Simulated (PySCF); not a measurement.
# Field gradients at the hydrogen positions

Compound: C4H7OP.
Structure used (GFN2-xTB, normal-mode sample at 600 K), in Å, numbered top down from 1:
```
atom  x, y, z in Å
O1     0.4083    2.6821   -0.4431
P2     0.5281    1.3588    0.2185
C3     1.3925   -0.0583   -0.5553
C4     0.6248   -1.1488   -0.5087
C5    -0.7284   -1.0365    0.1141
C6    -1.0508    0.4735    0.2846
H7     0.8741    1.5362    1.6243
H8     2.3501    0.2429   -1.0053
H9     0.9862   -2.0054   -1.0558
H10   -0.9877   -1.6593    1.0532
H11   -1.4281   -1.4531   -0.5514
H12   -1.5298    0.5633    1.3304
H13   -1.8180    0.9127   -0.5149
```

Level: PBE0/pcSseg-1 (PySCF, non-relativistic); Q(2H) = 0.00286 b; rigid geometry, the same for H and D, with no vibrational averaging.

Task: Rank these positions by the coupling χzz of a deuteron there, largest first.
A. H8 (vinylic hydrogen)
B. H11 (methylene hydrogen)
C. H7 (P–H hydrogen)
D. H9 (vinylic hydrogen)
E. H10 (methylene hydrogen)
F. H13 (methylene hydrogen)

Result: B (258 kHz), D (222 kHz), A (198 kHz), E (139 kHz), F (111 kHz), C (90 kHz).

Task: Give the electric field gradient Vzz (the principal value of largest size), its asymmetry and the 2H coupling at each hydrogen.

Result: 
```tsv
atom	bonded to	bond length (Å)	Vzz (au)	η	χzz (kHz)
H7	P2	1.459	0.1343	0.03	90
H8	C3	1.100	0.2940	0.04	198
H9	C4	1.079	0.3307	0.03	222
H10	C5	1.156	0.2073	0.05	139
H11	C5	1.052	0.3832	0.02	258
H12	C6	1.154	0.2112	0.02	142
H13	C6	1.192	0.1658	0.03	111
```

Task: Average by the element that carries the hydrogen.

Result: on P: 90 kHz over 1 position, mean bond length 1.459 Å; on C: 178 kHz over 6 positions, mean bond length 1.122 Å.

Task: How does χzz go with the bond length over the 6 C–H bonds?

Result: A straight-line fit has a slope of -10.5 kHz for each 0.01 Å, with a correlation coefficient of -1.00, over lengths from 1.052 to 1.192 Å. The longer bonds have the smaller couplings here.

Task: A static deuteron (I = 1) shows a doublet split by (3/2)χ, (3/4)χ(1 + η) and (3/4)χ(1 − η) with the field along z, y and x of the gradient. What are these for H10?

Result: With |χ| = 139.3 kHz and η = 0.053: 209, 110 and 99 kHz, to first order and without motion.

This is a thermally displaced structure (GFN2-xTB, normal-mode sample at 600 K), isolated molecule. GFN2-xTB bond lengths can be off by several hundredths of an ångström, more for odd bonds, and the gradients follow them. The basis is small and wasn't made for field gradients, so the couplings can be 20 % off.

Timing: the PBE0/pcSseg-1 NMR shielding run behind this (13 atoms in its input) needed 15 s (wall time) on one thread of Arm Neoverse V1, with a peak memory of 0.7 GiB. The host was shared with other jobs.
